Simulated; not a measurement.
## Nudged elastic band run: FH$_{6}$NSi

input.yaml

```yaml
crystal:
  periodic: [false, false, false]
  atoms:
    - { symbol: Si, position_ang: [-0.114251, 0.224837, 0.097949] }
    - { symbol: "N", position_ang: [0.078733, -0.100012, 1.826556] }
    - { symbol: H, position_ang: [-0.781611, -0.255796, 2.34897] }
    - { symbol: H, position_ang: [0.649094, 0.570535, 2.338656] }
    - { symbol: H, position_ang: [1.251841, 0.348158, -0.476344] }
    - { symbol: H, position_ang: [-0.869912, 1.487681, -0.179787] }
    - { symbol: H, position_ang: [-0.865245, -0.919046, -0.483972] }
    - { symbol: F, position_ang: [1.379898, -2.315845, 1.280241] }
    - { symbol: H, position_ang: [0.932452, -1.560712, 1.647029] }
basis:
  gaussian: { orbitals: def2-SVP }
hamiltonian:
  xc: pbe0
neb:
  order_check: false
  images: 5
  f_tol: 0.05
  max_iterations: 60
  final_atoms:
    - { symbol: Si, position_ang: [0.36607458, -0.1564673, -0.32797503] }
    - { symbol: "N", position_ang: [-0.10969107, -0.34196443, 2.30702842] }
    - { symbol: H, position_ang: [-0.99943382, -0.72792749, 2.61892439] }
    - { symbol: H, position_ang: [0.07361047, 0.48429933, 2.87439205] }
    - { symbol: H, position_ang: [0.72987051, -0.1303887, -1.78597082] }
    - { symbol: H, position_ang: [0.46009217, 1.25113922, 0.14177859] }
    - { symbol: H, position_ang: [-0.99679537, -0.74720213, -0.2575685] }
    - { symbol: F, position_ang: [1.52457876, -1.12670999, 0.29885604] }
    - { symbol: H, position_ang: [0.61269278, -1.02497851, 2.52983286] }
  initial_path:
    images:
      - { positions_ang: [[-0.114251, 0.224837, 0.097949], [0.078733, -0.100012, 1.826556], [-0.781611, -0.255796, 2.34897], [0.649094, 0.570535, 2.338656], [1.251841, 0.348158, -0.476344], [-0.869912, 1.487681, -0.179787], [-0.865245, -0.919046, -0.483972], [1.379898, -2.315845, 1.280241], [0.932452, -1.560712, 1.647029]] }
      - { positions_ang: [[-0.08060435, 0.15804254, 0.06878036], [0.05640689, -0.07892178, 1.94418241], [-0.806593, -0.28091054, 2.46978334], [0.73016614, 0.45627816, 2.4614267], [1.28713529, 0.24915564, -0.48125394], [-0.81907658, 1.39930444, -0.26453915], [-0.80872992, -0.99909566, -0.48981194], [1.25110286, -2.03735917, 1.03770329], [0.85119165, -1.38669364, 1.65302692]] }
      - { positions_ang: [[-0.0469577, 0.09124809, 0.03961173], [0.03408079, -0.05783156, 2.06180882], [-0.83157499, -0.30602508, 2.59059669], [0.81123829, 0.34202132, 2.5841974], [1.32242958, 0.15015328, -0.48616388], [-0.76824115, 1.31092789, -0.3492913], [-0.75221483, -1.07914531, -0.49565187], [1.12230772, -1.75887333, 0.79516558], [0.76993131, -1.21267529, 1.65902484]] }
      - { positions_ang: [[-0.01331104, 0.02445363, 0.01044309], [0.01175468, -0.03674134, 2.17943523], [-0.85655699, -0.33113962, 2.71141003], [0.89231043, 0.22776447, 2.7069681], [1.35772386, 0.05115092, -0.49107382], [-0.71740573, 1.22255133, -0.43404345], [-0.69569975, -1.15919497, -0.50149181], [0.99351257, -1.4803875, 0.55262787], [0.68867096, -1.03865693, 1.66502276]] }
      - { positions_ang: [[0.11315083, -0.03585334, -0.10236295], [-0.02872724, -0.13848237, 2.22196629], [-0.9041826, -0.46340225, 2.68058148], [0.61941044, 0.31327609, 2.76277608], [1.14843941, -0.00936229, -0.92270615], [-0.32490643, 1.23208062, -0.24210277], [-0.79606496, -1.02186402, -0.42018404], [1.17053463, -1.362495, 0.46803726], [0.6633449, -1.03409746, 1.95329279]] }
      - { positions_ang: [[0.23961271, -0.09616032, -0.21516899], [-0.06920915, -0.2402234, 2.26449735], [-0.95180821, -0.59566487, 2.64975294], [0.34651045, 0.39878771, 2.81858407], [0.93915496, -0.0698755, -1.35433849], [0.06759287, 1.24160992, -0.05016209], [-0.89643016, -0.88453307, -0.33887627], [1.3475567, -1.2446025, 0.38344665], [0.63801884, -1.02953798, 2.24156282]] }
      - { positions_ang: [[0.36607458, -0.1564673, -0.32797503], [-0.10969107, -0.34196443, 2.30702842], [-0.99943382, -0.72792749, 2.61892439], [0.07361047, 0.48429933, 2.87439205], [0.72987051, -0.1303887, -1.78597082], [0.46009217, 1.25113922, 0.14177859], [-0.99679537, -0.74720213, -0.2575685], [1.52457876, -1.12670999, 0.29885604], [0.61269278, -1.02497851, 2.52983286]] }
```

Command:

```bash
$ dft run input.yaml --threads 1 --pin off --max-ram 2048MiB --backend cpu --events-out ev --progress --plain --runs-dir out
```

Output, in part (warnings, iteration lines, the closing report on the highest movable image, with atoms numbered from 0):

```
NEB end point (image 0): max|allowed force component| = 1.849e-2 eV/Å (the criterion of neb.relax_end_points is 1.000e-2)
NEB end point (image 6): max|allowed force component| = 2.250e-2 eV/Å (the criterion of neb.relax_end_points is 1.000e-2)
NEB iter   1: max|band force component| = 4.544e0 eV/Å  barrier→ = 2.4438 eV  barrier← = 2.9844 eV  Δτ_max = 0.1968 Å  (160 SCF iters)
NEB iter   2: max|band force component| = 2.202e0 eV/Å  barrier→ = 1.2151 eV  barrier← = 1.7557 eV  Δτ_max = 0.1985 Å  (130 SCF iters)
NEB iter   3: max|band force component| = 2.675e0 eV/Å  barrier→ = 0.9379 eV  barrier← = 1.4785 eV  Δτ_max = 0.0987 Å  (134 SCF iters)
NEB iter   4: max|band force component| = 1.336e0 eV/Å  barrier→ = 0.7210 eV  barrier← = 1.2616 eV  Δτ_max = 0.2000 Å  (126 SCF iters)
NEB iter   5: max|band force component| = 1.909e0 eV/Å  barrier→ = 0.7706 eV  barrier← = 1.3111 eV  Δτ_max = 0.0993 Å  (126 SCF iters)
NEB iter   6: max|band force component| = 5.536e-1 eV/Å  barrier→ = 0.7025 eV  barrier← = 1.2431 eV  Δτ_max = 0.1463 Å  (130 SCF iters)
NEB iter   7: max|band force component| = 1.489e0 eV/Å  barrier→ = 0.6481 eV  barrier← = 1.1887 eV  Δτ_max = 0.0728 Å  (128 SCF iters)
NEB iter   8: max|band force component| = 1.160e0 eV/Å  barrier→ = 0.5018 eV  barrier← = 1.0424 eV  Δτ_max = 0.0729 Å  (130 SCF iters)
NEB iter   9: max|band force component| = 6.572e-1 eV/Å  barrier→ = 0.3667 eV  barrier← = 0.9073 eV  Δτ_max = 0.0733 Å  (129 SCF iters)
NEB iter  10: max|band force component| = 5.847e-1 eV/Å  barrier→ = 0.2939 eV  barrier← = 0.8345 eV  Δτ_max = 0.0733 Å  (129 SCF iters)
NEB iter  11: max|band force component| = 4.491e-1 eV/Å  barrier→ = 0.3158 eV  barrier← = 0.8564 eV  CI = image 1  Δτ_max = 0.0729 Å  (128 SCF iters)
NEB iter  12: max|band force component| = 8.484e-1 eV/Å  barrier→ = 0.4339 eV  barrier← = 0.9744 eV  CI = image 1  Δτ_max = 0.0731 Å  (127 SCF iters)
NEB iter  13: max|band force component| = 6.015e-1 eV/Å  barrier→ = 0.4985 eV  barrier← = 1.0391 eV  CI = image 1  Δτ_max = 0.0729 Å  (128 SCF iters)
NEB iter  14: max|band force component| = 4.461e-1 eV/Å  barrier→ = 0.5816 eV  barrier← = 1.1221 eV  CI = image 1  Δτ_max = 0.0727 Å  (131 SCF iters)
NEB iter  15: max|band force component| = 6.188e-1 eV/Å  barrier→ = 0.5964 eV  barrier← = 1.1370 eV  CI = image 1  Δτ_max = 0.0207 Å  (126 SCF iters)
NEB iter  16: max|band force component| = 1.722e-1 eV/Å  barrier→ = 0.5882 eV  barrier← = 1.1287 eV  CI = image 1  Δτ_max = 0.0250 Å  (111 SCF iters)
NEB iter  17: max|band force component| = 8.899e-2 eV/Å  barrier→ = 0.5858 eV  barrier← = 1.1264 eV  CI = image 1  Δτ_max = 0.0365 Å  (136 SCF iters)
NEB iter  18: max|band force component| = 6.342e-2 eV/Å  barrier→ = 0.5839 eV  barrier← = 1.1245 eV  CI = image 1  Δτ_max = 0.0171 Å  (129 SCF iters)
NEB iter  19: max|band force component| = 3.613e-2 eV/Å  barrier→ = 0.5833 eV  barrier← = 1.1239 eV  CI = image 1  Δτ_max = 0.0000 Å  (244 SCF iters)
Total energy: -12168.73242680 eV, -447.1926684220 hartree
Atom 0 at     0.073765    -0.094063     0.107459 Å, force    -0.009698     0.004550    -0.003838 eV/Å
Atom 1 at     0.113235    -0.175316     1.984566 Å, force     0.033617     0.003649    -0.009518 eV/Å
Atom 2 at    -0.796881    -0.221179     2.440622 Å, force     0.001221     0.005423     0.004890 eV/Å
Atom 3 at     0.667578     0.559121     2.423359 Å, force    -0.033578     0.011332     0.017150 eV/Å
Atom 4 at     1.377403     0.268675    -0.507435 Å, force    -0.000404    -0.006585     0.003564 eV/Å
Atom 5 at    -0.707150     1.201145    -0.034493 Å, force    -0.002136     0.007214     0.002792 eV/Å
Atom 6 at    -0.853193    -1.076269    -0.512991 Å, force     0.003598     0.000122    -0.000808 eV/Å
Atom 7 at     1.091342    -1.789316     0.753080 Å, force    -0.005653    -0.019822     0.010791 eV/Å
Atom 8 at     0.694900    -1.192998     1.745131 Å, force     0.013034    -0.005883    -0.025024 eV/Å
Dipole moment:    -0.238410     0.405892     0.628304 e Å
```

It converged. A vibrational analysis at the climbing image gives one clearly imaginary mode, 654i cm⁻¹: a first-order saddle point. The orbitals stay closed-shell, which can raise the energy where a bond breaks towards radicals; this wasn't checked here.

Final band (atoms are numbered from 1 in the order of the input):

```
image  path coordinate (Å)  energy (kJ/mol)  Si1–N2 (Å)  F8–H9 (Å)  Si1–F8 (Å)
    0                 0.00              0.0        1.77       0.95        3.18
    1                 1.10             56.3        1.88       1.22        2.08
    2                 1.87              6.0        2.04       1.97        1.72
    3                 2.65             -9.4        2.20       2.21        1.68
    4                 3.42            -41.5        2.39       2.40        1.65
    5                 4.20            -52.4        2.66       2.56        1.64
    6                 4.97            -52.2        2.68       2.41        1.64
```

Run time: 96 s on 1 thread of AMD EPYC 9R45 96-Core Processor (Zen 5), with other jobs on the host, peak memory 0.16 GiB.
